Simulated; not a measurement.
**Nudged elastic band run: AlH$_{3}$O**

input.yaml

```yaml
crystal:
  periodic: [false, false, false]
  atoms:
    - { symbol: Al, position_ang: [0.47278, -0.005341, 0.048138] }
    - { symbol: O, position_ang: [0.724424, -0.150523, 1.723433] }
    - { symbol: H, position_ang: [0.03304, -0.243358, 2.398213] }
    - { symbol: H, position_ang: [1.80991, 0.132194, -0.805153] }
    - { symbol: H, position_ang: [-1.014053, -0.014372, -0.54723] }
basis:
  gaussian: { orbitals: def2-SVP }
hamiltonian:
  xc: lda
neb:
  order_check: false
  images: 5
  f_tol: 0.03
  max_iterations: 60
  final_atoms:
    - { symbol: Al, position_ang: [0.00753327, 0.06387328, -0.91081528] }
    - { symbol: O, position_ang: [0.95598489, -0.0625428, 0.88714174] }
    - { symbol: H, position_ang: [0.49738918, -0.16248741, 1.74632224] }
    - { symbol: H, position_ang: [1.92435316, -0.03276054, 1.01826572] }
    - { symbol: H, position_ang: [-1.3591595, -0.08748252, 0.07648658] }
  initial_path:
    images:
      - { positions_ang: [[0.47278, -0.005341, 0.048138], [0.724424, -0.150523, 1.723433], [0.03304, -0.243358, 2.398213], [1.80991, 0.132194, -0.805153], [-1.014053, -0.014372, -0.54723]] }
      - { positions_ang: [[0.31585115, -0.00416952, 0.03155637], [0.90558159, -0.09966189, 1.65590145], [0.14062408, -0.25276623, 2.21793761], [1.78897361, 0.08470853, -0.46130238], [-1.12492943, -0.0095109, -0.62669206]] }
      - { positions_ang: [[0.15892231, -0.00299804, 0.01497474], [1.08673918, -0.04880078, 1.58836991], [0.24820816, -0.26217446, 2.03766222], [1.76803721, 0.03722307, -0.11745176], [-1.23580586, -0.00464979, -0.70615411]] }
      - { positions_ang: [[0.00199346, -0.00182655, -0.00160689], [1.26789678, 0.00206032, 1.52083836], [0.35579224, -0.27158269, 1.85738683], [1.74710082, -0.0102624, 0.22639887], [-1.34668229, 0.00021131, -0.78561617]] }
      - { positions_ang: [[0.00384006, 0.02007339, -0.30467635], [1.16392615, -0.01947405, 1.30960616], [0.40299122, -0.2352176, 1.8203653], [1.80618493, -0.01776178, 0.49035448], [-1.35084136, -0.02901996, -0.49824859]] }
      - { positions_ang: [[0.00568667, 0.04197333, -0.60774582], [1.05995552, -0.04100843, 1.09837395], [0.4501902, -0.1988525, 1.78334377], [1.86526905, -0.02526116, 0.7543101], [-1.35500043, -0.05825124, -0.21088101]] }
      - { positions_ang: [[0.00753327, 0.06387328, -0.91081528], [0.95598489, -0.0625428, 0.88714174], [0.49738918, -0.16248741, 1.74632224], [1.92435316, -0.03276054, 1.01826572], [-1.3591595, -0.08748252, 0.07648658]] }
```

Run as:

```bash
$ dft run input.yaml --threads 1 --pin off --max-ram 2048MiB --backend cpu --events-out ev --progress --plain --runs-dir out
```

Output, in part (warnings, iteration lines, the closing report on the highest movable image, with atoms numbered from 0):

```
NEB end point (image 0): max|allowed force component| = 3.177e-3 eV/Å (the criterion of neb.relax_end_points is 1.000e-2)
NEB end point (image 6): max|allowed force component| = 5.283e-3 eV/Å (the criterion of neb.relax_end_points is 1.000e-2)
NEB iter   1: max|band force component| = 6.491e0 eV/Å  barrier→ = 4.6308 eV  barrier← = 2.7789 eV  Δτ_max = 0.1983 Å  (185 SCF iters)
NEB iter   2: max|band force component| = 3.246e0 eV/Å  barrier→ = 3.3688 eV  barrier← = 1.5168 eV  Δτ_max = 0.2000 Å  (153 SCF iters)
NEB iter   3: max|band force component| = 1.781e0 eV/Å  barrier→ = 2.6326 eV  barrier← = 0.7806 eV  Δτ_max = 0.1890 Å  (145 SCF iters)
NEB iter   4: max|band force component| = 9.445e-1 eV/Å  barrier→ = 2.4588 eV  barrier← = 0.6068 eV  Δτ_max = 0.0821 Å  (138 SCF iters)
NEB iter   5: max|band force component| = 1.160e0 eV/Å  barrier→ = 2.3930 eV  barrier← = 0.5410 eV  CI = image 4  Δτ_max = 0.2000 Å  (130 SCF iters)
NEB iter   6: max|band force component| = 1.271e0 eV/Å  barrier→ = 2.7261 eV  barrier← = 0.8741 eV  CI = image 4  Δτ_max = 0.0811 Å  (147 SCF iters)
NEB iter   7: max|band force component| = 6.965e-1 eV/Å  barrier→ = 2.6426 eV  barrier← = 0.7907 eV  CI = image 4  Δτ_max = 0.0513 Å  (127 SCF iters)
NEB iter   8: max|band force component| = 1.817e-1 eV/Å  barrier→ = 2.6525 eV  barrier← = 0.8005 eV  CI = image 4  Δτ_max = 0.0213 Å  (128 SCF iters)
NEB iter   9: max|band force component| = 1.778e-1 eV/Å  barrier→ = 2.6475 eV  barrier← = 0.7955 eV  CI = image 4  Δτ_max = 0.0479 Å  (131 SCF iters)
NEB iter  10: max|band force component| = 3.940e-1 eV/Å  barrier→ = 2.6395 eV  barrier← = 0.7875 eV  CI = image 4  Δτ_max = 0.0240 Å  (131 SCF iters)
NEB iter  11: max|band force component| = 1.068e-1 eV/Å  barrier→ = 2.6345 eV  barrier← = 0.7825 eV  CI = image 4  Δτ_max = 0.0475 Å  (131 SCF iters)
NEB iter  12: max|band force component| = 7.975e-2 eV/Å  barrier→ = 2.6292 eV  barrier← = 0.7772 eV  CI = image 4  Δτ_max = 0.0474 Å  (128 SCF iters)
NEB iter  13: max|band force component| = 7.586e-2 eV/Å  barrier→ = 2.6264 eV  barrier← = 0.7744 eV  CI = image 4  Δτ_max = 0.0237 Å  (129 SCF iters)
NEB iter  14: max|band force component| = 4.786e-2 eV/Å  barrier→ = 2.6247 eV  barrier← = 0.7727 eV  CI = image 4  Δτ_max = 0.0237 Å  (131 SCF iters)
NEB iter  15: max|band force component| = 8.787e-2 eV/Å  barrier→ = 2.6235 eV  barrier← = 0.7715 eV  CI = image 4  Δτ_max = 0.0118 Å  (130 SCF iters)
NEB iter  16: max|band force component| = 7.386e-2 eV/Å  barrier→ = 2.6231 eV  barrier← = 0.7711 eV  CI = image 4  Δτ_max = 0.0118 Å  (132 SCF iters)
NEB iter  17: max|band force component| = 6.243e-2 eV/Å  barrier→ = 2.6227 eV  barrier← = 0.7707 eV  CI = image 4  Δτ_max = 0.0226 Å  (131 SCF iters)
NEB iter  18: max|band force component| = 4.605e-2 eV/Å  barrier→ = 2.6225 eV  barrier← = 0.7705 eV  CI = image 4  Δτ_max = 0.0303 Å  (129 SCF iters)
NEB iter  19: max|band force component| = 4.061e-2 eV/Å  barrier→ = 2.6223 eV  barrier← = 0.7703 eV  CI = image 4  Δτ_max = 0.0176 Å  (127 SCF iters)
NEB iter  20: max|band force component| = 3.778e-2 eV/Å  barrier→ = 2.6223 eV  barrier← = 0.7703 eV  CI = image 4  Δτ_max = 0.0067 Å  (130 SCF iters)
NEB iter  21: max|band force component| = 9.485e-3 eV/Å  barrier→ = 2.6222 eV  barrier← = 0.7702 eV  CI = image 4  Δτ_max = 0.0000 Å  (250 SCF iters)
Total energy: -8643.00585119 eV, -317.6246065913 hartree
Atom 0 at     0.194615     0.084273    -0.455815 Å, force    -0.000526    -0.000281     0.000420 eV/Å
Atom 1 at     0.811235     0.005662     1.273062 Å, force    -0.000492    -0.002763     0.000709 eV/Å
Atom 2 at     0.730104    -0.288277     2.212857 Å, force     0.000404     0.001636    -0.000899 eV/Å
Atom 3 at     1.729595    -0.097964     0.364758 Å, force     0.000397     0.000923     0.000062 eV/Å
Atom 4 at    -1.439449     0.014905    -0.577461 Å, force     0.000217     0.000484    -0.000292 eV/Å
Dipole moment:     0.000819    -0.123604     0.420935 e Å
```

The run converged. A vibrational analysis at the climbing image gives one clearly imaginary mode, 1255i cm⁻¹: a first-order saddle point. The orbitals stay closed-shell, which can raise the energy where a bond breaks towards radicals; this wasn't checked here.

Final band (atoms are numbered from 1 in the order of the input):

```json
{"image": "0", "path coordinate (Å)": "0.00", "energy (kJ/mol)": "0.0", "Al1–H4 (Å)": "1.59", "O2–H4 (Å)": "2.77"}
{"image": "1", "path coordinate (Å)": "0.46", "energy (kJ/mol)": "12.0", "Al1–H4 (Å)": "1.59", "O2–H4 (Å)": "2.58"}
{"image": "2", "path coordinate (Å)": "0.93", "energy (kJ/mol)": "66.0", "Al1–H4 (Å)": "1.58", "O2–H4 (Å)": "2.22"}
{"image": "3", "path coordinate (Å)": "1.39", "energy (kJ/mol)": "175.9", "Al1–H4 (Å)": "1.62", "O2–H4 (Å)": "1.77"}
{"image": "4", "path coordinate (Å)": "1.85", "energy (kJ/mol)": "253.0", "Al1–H4 (Å)": "1.75", "O2–H4 (Å)": "1.30"}
{"image": "5", "path coordinate (Å)": "2.53", "energy (kJ/mol)": "188.5", "Al1–H4 (Å)": "2.34", "O2–H4 (Å)": "0.99"}
{"image": "6", "path coordinate (Å)": "3.20", "energy (kJ/mol)": "178.7", "Al1–H4 (Å)": "2.72", "O2–H4 (Å)": "0.98"}
```

Run time: 55 s on 1 thread of Arm Neoverse V1, on a shared host, peak memory 0.09 GiB.
